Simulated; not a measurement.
**AlSiH (singlet): inputs that go wrong at angle Al2–Si1–H3 = 180.0°**

3 inputs are run for AlSiH (singlet) as typed; the log has to tell whether the result can be used and what must change.

Method: the settings change from run to run; program: unnamed code, Gaussian basis.

### 1 The system

The geometry derives from a PBE0/def2-TZVP stationary point (not a proven minimum). One angle is set to the value named; bond lengths are kept.

3 atoms, charge 0, spin multiplicity 1.

Atoms are counted from 1 here; the program's logs count them from 0.

Bond lengths: Si1–Al2 2.647 Å, Si1–H3 1.545 Å. Angles: Al2–Si1–H3 180.0°.

### 2 Try 1

The input, in.yaml:

```yaml
crystal:
  periodic: [false, false, false]
  atoms:
    - {symbol: Si, position_ang: [0.000000, 0.000000, -0.367175]}
    - {symbol: Al, position_ang: [0.000000, 0.000000, 2.279346]}
    - {symbol: H, position_ang: [0.000000, 0.000000, -1.912171]}
basis:
  gaussian: {orbitals: "6-31G*"}
magnetization: {spin_polarized: false, initial_magnetization: 1}
hamiltonian: {xc: {name: r2SCAN}}
correlation: {method: ccsdt, electrons: outside_noble_gas}
output: {forces: true}
```

Run with:

```
$ dft run in.yaml --threads 1 --pin off --events-out ev --progress --plain --max-ram 2393MiB
```

What it wrote:

```text
Error: a molecule whose nuclei and cores have a total charge of 28 cannot have a net charge of 0 together with 1 unpaired electrons
```

Wall time 0.03 s (1 thread of Intel Xeon Platinum 8375C at 2.90GHz, shared host).

Diagnosis: The run was refused. The number of unpaired electrons doesn't fit the electron count. To mend it, make charge and initial_magnetization agree. The input holds other settings too (on r2SCAN orbitals).

### 3 Try 2

The input, in.yaml:

```yaml
crystal:
  periodic: [false, false, false]
  atoms:
    - {symbol: Si, position_ang: [0.000000, 0.000000, -0.367175]}
    - {symbol: Al, position_ang: [0.000000, 0.000000, 2.279346]}
    - {symbol: H, position_ang: [0.000000, 0.000000, -1.912171]}
basis:
  gaussian: {orbitals: cc-pVDZ}
correlation: {method: sc_nevpt2, electrons: all, active_space: {window: {electrons: 2, orbitals: 2}, states: [{multiplicity: 1, weights: [1, 1]}], root: 5}}
```

Launched as before.

What it wrote:

```text
Error: the active space averages no state 5, counted from zero
```

It took 0.03 s on 1 thread of Intel Xeon Platinum 8375C at 2.90GHz, shared host.

What is wrong: The run was refused. The root asked for lies beyond the states averaged. Cure: average more states or name a lower root. The input holds other settings too (excited root 5 of an average).

### 4 Try 3

The input, in.yaml:

```yaml
crystal:
  periodic: [false, false, false]
  atoms:
    - {symbol: Si, position_ang: [0.000000, 0.000000, -0.367175]}
    - {symbol: Al, position_ang: [0.000000, 0.000000, 2.279346]}
    - {symbol: H, position_ang: [0.000000, 0.000000, -1.912171]}
basis:
  gaussian: {orbitals: def2-SVP}
correlation: {method: sc_nevpt2, electrons: outside_noble_gas, active_space: {window: {electrons: 2, orbitals: 2}, states: [{multiplicity: 2, weights: [-1, 1]}]}}
```

Same command.

What it wrote:

```text
Error: set 0 asks for 2 states and needs as many positive weights; it has [-1.0, 1.0]
```

Run time: 0.03 s. Hardware: 1 thread of Intel Xeon Platinum 8375C at 2.90GHz, shared host.

Diagnosis: The run was refused. The states' weights or spin are impossible. To mend it, give positive weights and a multiplicity that fits. The input holds other settings too (mean of several states).

### 5 How the runs ended

| try | level | ended | cause | time |
| --- | --- | --- | --- | --- |
| 1 | CCSDT/6-31G* | refused | the number of unpaired electrons doesn't fit the electron count | 0.03 s |
| 2 | NEVPT2(2,2)/cc-pVDZ | refused | the root asked for lies beyond the states averaged | 0.03 s |
| 3 | NEVPT2(2,2)/def2-SVP | refused | the states' weights or spin are impossible | 0.03 s |

3 refused.
